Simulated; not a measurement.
`C=C/C=C\C` + CH₄ → `C/C=C\C` + ethylene at 700 K and 1 bar (formal exchange of groups at a C–C bond).

Calculated with an electronic-structure code (gas phase, PBE0-D4/def2-TZVP geometries, no zero-point term in ΔE). CBS: MP2 limit from def2 TZ/QZ plus the TZ coupled-cluster correction, frozen cores. This one scheme is used for every species. Double bonds are as drawn, so ΔE can hold a change between cis and trans. Each species was taken in one conformer, which may not be the lowest.

```csv
species,CCSD(T)/CBS energy (Eh),H − E (kJ/mol),S (J/(mol·K))
`C=C/C=C\C`,-195.04109,374.5,435.2
CH₄,-40.46206,145.9,224.0
`C/C=C\C`,-157.00876,351.5,399.2
`C=C`,-78.48111,168.9,268.4
```

H − E and S are ideal-gas, rigid-rotor, harmonic terms from PBE0-D4/def2-TZVP, for one conformer and one mirror image of each species. 1 Eh = 2625.50 kJ/mol, R = 8.31446 J/(mol·K).

**Question.** By hand: ΔE, ΔH, ΔS and ΔG.

**Answer.** ΔE = (-157.00876) + (-78.48111) − (-195.04109) − (-40.46206) = 0.01328 Eh = 34.9 kJ/mol. Δ(H − E) = 351.5 + 168.9 − 374.5 − 145.9 = 0.0, so ΔH = 34.9 kJ/mol. ΔS = 399.2 + 268.4 − 435.2 − 224.0 = 8.4 J/(mol·K). ΔG = 34.9 − 700 × (8.4)/1000 = 29.0 kJ/mol.

**Question.** By hand: the equilibrium constant, and the temperature at which ΔG would vanish if ΔH and ΔS stayed fixed.

**Answer.** log₁₀ K = −ΔG/(RT ln 10) = -2.2. ΔG = 0 at ΔH/ΔS = 4155 K, far beyond where these terms or the molecules hold.

The number of gas molecules stays the same, so ΔS is small and ΔH decides. A doubt of 5 kJ/mol in ΔE shifts log₁₀ K by 0.4 here. Other conformers and mirror images would add mixing entropy, several J/(mol·K) or more a flexible species. These are equilibria of isolated gas molecules and say nothing of rates. Largest T1 diagnostic: 0.011 (customary marks: 0.02 for closed shells, 0.045 for open ones).

Wall times of runs on species here (5 to 13 atoms): PBE0-D4/def2-TZVP relaxation (4 runs), 0.85 to 52 s each; PBE0-D4/def2-TZVP vibrational analysis (4 runs), 1.7 s to 2.2 min each. They ran on 2 to 4 threads of various AMD EPYC and Arm Neoverse processors (where recorded). Some hosts were shared, and the program was a development build.
